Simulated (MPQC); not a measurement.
**PH3S (phosphinothious acid) at 6 levels**

Wanted: a comparison of 6 runs (HF/STO-3G, HF/3-21G, HF/def2-SVP, B3LYP/6-31G*, BP86/6-31G*, PBE0/def2-SVP) of PH3S (phosphinothious acid). 

Program for the calculation: MPQC 2.3.1.

## (1) The structure to begin with

PH3S: 5 atoms, total charge 0, spin state singlet. As SMILES, `PS`. The shape is that of a GFN2-xTB optimisation. This is one conformer, not always the lowest.

Bond lengths: P1–S2 2.089 Å, P1–H3 1.396 Å, P1–H4 1.396 Å, S2–H5 1.331 Å. Angles: P1–S2–H5 95.2°, S2–P1–H3 95.9°, S2–P1–H4 95.9°, H3–P1–H4 92.0°.

## (2) Energy and forces at HF/STO-3G (run 1)

Contents of run.in:

```
% emacs should use -*- KeyVal -*- mode
molecule<Molecule>: (
  symmetry = c1
  unit = angstrom
  { atoms geometry } = {
    P  [ -0.491890    -0.474610     0.436120 ]
    S  [ 0.767680     0.938370    -0.446980 ]
    H  [ 0.270100    -1.588430     0.080650 ]
    H  [ -1.328280    -0.633800    -0.670440 ]
    H  [ 0.782390     1.758470     0.600650 ]
  }
)
basis<GaussianBasisSet>: (
  name = "STO-3G"
  molecule = $:molecule
  basisdir = "."
  puream = yes
)
mpqc: (
  checkpoint = no
  savestate = no
  restart = no
  do_energy = yes
  do_gradient = yes
  optimize = no
  mole<CLHF>: (
    molecule = $:molecule
    basis = $:basis
    total_charge = 0
    memory = 1000000000
    print_evals = yes
    print_npa = yes
    maxiter = 120
    value_accuracy = 1e-08
    guess_wavefunction<ExtendedHuckelWfn>: (
      molecule = $:molecule
      total_charge = 0
      multiplicity = 1
      basis<GaussianBasisSet>: (
        name = "STO-3G"
        molecule = $:molecule
      )
    )
  )
)
```

The basis set STO-3G is read from a file made from the Basis Set Exchange's data (not shown).

Launch:

```bash
$ mpqc -o run.out run.in
```

The program printed:

```text
MPQC: Massively Parallel Quantum Chemistry
[...]
  CLSCF::init: total charge = 0
[...]
  nbasis = 21
[...]
  iter     1 energy = -728.9823282745 delta = 5.32180e-01
[...]
  LUMO is    18   A =   0.369978
  total scf energy = -731.8221427781
[...]
Value of the MolecularEnergy: -731.8221427781
  Gradient of the MolecularEnergy:
      1    0.0051659903
      2    0.0165662578
      3    0.0106831445
      4   -0.0060483725
      5   -0.0095029267
      6    0.0008410001
      7    0.0044985934
      8   -0.0054506280
      9   -0.0048872307
     10   -0.0027581801
     11   -0.0014896381
     12   -0.0084215587
[...]
      symmetry = c1
[...]
```

Run time: 0.2 s. Hardware: 1 thread of Arm Neoverse V1, shared host.

## (3) Energy and forces at HF/3-21G (run 2)

Contents of run.in:

```
% H3PS
molecule<Molecule>: (
   symmetry = c1
   unit = angstrom
   { atoms geometry } = {
      P  [ -0.491890    -0.474610     0.436120 ]
      S  [ 0.767680     0.938370    -0.446980 ]
      H  [ 0.270100    -1.588430     0.080650 ]
      H  [ -1.328280    -0.633800    -0.670440 ]
      H  [ 0.782390     1.758470     0.600650 ]
   }
)
basis<GaussianBasisSet>: (
   name = "3-21G"
   molecule = $:molecule
   basisdir = "."
   puream = yes
)
mpqc: (
   checkpoint = no
   savestate = no
   restart = no
   do_energy = yes
   do_gradient = yes
   optimize = no
   mole<CLHF>: (
      molecule = $:molecule
      basis = $:basis
      total_charge = 0
      memory = 1000000000
      print_evals = yes
      print_npa = yes
      maxiter = 120
      value_accuracy = 1e-08
      guess_wavefunction<CLHF>: (
         molecule = $:molecule
         total_charge = 0
         memory = 1000000000
         value_accuracy = 1e-3
         basis<GaussianBasisSet>: (
            name = "STO-3G"
            molecule = $:molecule
         )
      )
   )
)
```

The basis set 3-21G is read from a file made from the Basis Set Exchange's data (not shown).

Launch:

```bash
$ mpqc run.in > run.out
```

The program printed:

```text
MPQC: Massively Parallel Quantum Chemistry
[...]
      CLSCF::init: total charge = 0
[...]
      nbasis = 21
[...]
      iter     1 energy = -731.4074518817 delta = 5.44277e-01
[...]
  LUMO is    18   A =   0.116987
  total scf energy = -736.2611615360
[...]
Value of the MolecularEnergy: -736.2611615360
  Gradient of the MolecularEnergy:
      1    0.0356736434
      2    0.0425889157
      3   -0.0213032720
      4   -0.0380068773
      5   -0.0435593854
      6    0.0256768199
      7   -0.0053615075
      8    0.0112608721
      9   -0.0044587841
     10    0.0123622846
     11    0.0003429604
     12    0.0038047876
[...]
      symmetry = c1
[...]
```

Run time: 0.58 s. Hardware: 1 thread of Arm Neoverse V1, shared host.

Runs 3 to 5 aren't shown in full; the table further down has their settings and results.

## (4) Energy and gradient at PBE0/def2-SVP (run 6)

Contents of input.in:

```
molecule<Molecule>: (
   symmetry = c1
   unit = bohr
   { atoms geometry } = {
      P  [ -0.92953738    -0.89688292     0.82414736 ]
      S  [ 1.45070495     1.77326230    -0.84466978 ]
      H  [ 0.51041503    -3.00169767     0.15240641 ]
      H  [ -2.51008542    -1.19770842    -1.26694798 ]
      H  [ 1.47850282     3.32302670     1.13506400 ]
   }
)
basis<GaussianBasisSet>: (
   name = "def2-SVP"
   molecule = $:molecule
   basisdir = "."
   puream = yes
)
mpqc: (
   checkpoint = no
   savestate = no
   restart = no
   do_energy = yes
   do_gradient = yes
   optimize = no
   mole<CLKS>: (
      molecule = $:molecule
      basis = $:basis
      total_charge = 0
      memory = 1000000000
      print_evals = yes
      print_npa = yes
      maxiter = 120
      value_accuracy = 1e-08
      functional<SumDenFunctional>: (
         a0 = 0.25
         coefs = [ 0.75 1 ]
         funcs: [ <PBEXFunctional>: () <PBECFunctional>: () ]
      )
      integrator<RadialAngularIntegrator>: ( grid = xfine )
      guess_wavefunction<ExtendedHuckelWfn>: (
         molecule = $:molecule
         total_charge = 0
         multiplicity = 1
         basis<GaussianBasisSet>: (
            name = "STO-3G"
            molecule = $:molecule
         )
      )
   )
)
```

The basis set def2-SVP is read from a file made from the Basis Set Exchange's data (not shown).

Launch:

```bash
$ mpqc input.in > input.out
```

The program printed:

```text
MPQC: Massively Parallel Quantum Chemistry
[...]
  CLSCF::init: total charge = 0
[...]
  nbasis = 51
[...]
  Integrated electron density error = -0.000087653052
  iter     1 energy = -737.7225715323 delta = 2.03168e-01
  Integrated electron density error = -0.000084234360
  iter     2 energy = -740.7579083850 delta = 6.58117e-02
[...]
  Integrated electron density error = -0.000000029166
  iter    12 energy = -740.8391495855 delta = 1.72012e-07
  Integrated electron density error = -0.000000029168
  iter    13 energy = -740.8391495855 delta = 3.17767e-08
  Integrated electron density error = -0.000000029167
  iter    14 energy = -740.8391495855 delta = 1.19134e-08
[...]
  LUMO is    18   A =   0.006706
  total scf energy = -740.8391495855
[...]
  Integrated electron density error = -0.000000028980
  Total Gradient:
[...]
Value of the MolecularEnergy: -740.8391495855
  Gradient of the MolecularEnergy:
      1    0.0062029298
      2   -0.0022206844
      3   -0.0156988508
      4   -0.0096821741
      5   -0.0062536612
      6    0.0130256084
      7   -0.0070677700
      8    0.0132204990
      9    0.0012202580
     10    0.0109020438
     11    0.0021251165
     12    0.0095932104
[...]
        symmetry = c1
[...]
```

Wall time 20 s (1 thread of Arm Neoverse V1, shared host); peak memory 0.13 GiB.

## (5) Overview of the runs

| run | level | starting guess | integration grid | energy (Eh) | HOMO energy (eV) | LUMO energy (eV) | HOMO–LUMO gap (eV) | wall time |
| --- | --- | --- | --- | --- | --- | --- | --- | --- |
| 1 | HF/STO-3G | huckel STO-3G | – | -731.822143 | -7.23 | 10.07 | 17.30 | 0.2 s |
| 2 | HF/3-21G | STO-3G | – | -736.261162 | -10.45 | 3.18 | 13.64 | 0.58 s |
| 3 | HF/def2-SVP | STO-3G | – | -739.780483 | -10.21 | 4.04 | 14.25 | 2.5 s |
| 4 | B3LYP/6-31G* (spherical functions) | 3-21G | xfine | -741.334470 | -7.09 | -0.40 | 6.69 | 15 s |
| 5 | BP86/6-31G* (spherical functions) | huckel STO-3G | xfine | -741.374405 | -6.21 | -1.22 | 5.00 | 17 s |
| 6 | PBE0/def2-SVP | huckel STO-3G | xfine | -740.839150 | -7.29 | 0.18 | 7.47 | 20 s |

## (6) Results

| quantity | value |
| --- | --- |
| run 6: total energy | -740.83915 Eh |
| run 6: HOMO energy | -7.29 eV |
| run 6: LUMO energy | 0.18 eV |
| run 6: HOMO–LUMO gap | 7.47 eV |
| run 6: largest force on an atom | 0.894 eV/Å |

The HOMO–LUMO gap runs from 5.00 eV (BP86/6-31G*) to 17.30 eV (HF/STO-3G). The two ends differ in method and basis. Totals of different functionals can't be ranked against each other. In run 1 the basis is minimal, so dipoles, gaps and forces are rough. All runs together took 56 s, the longest 20 s.
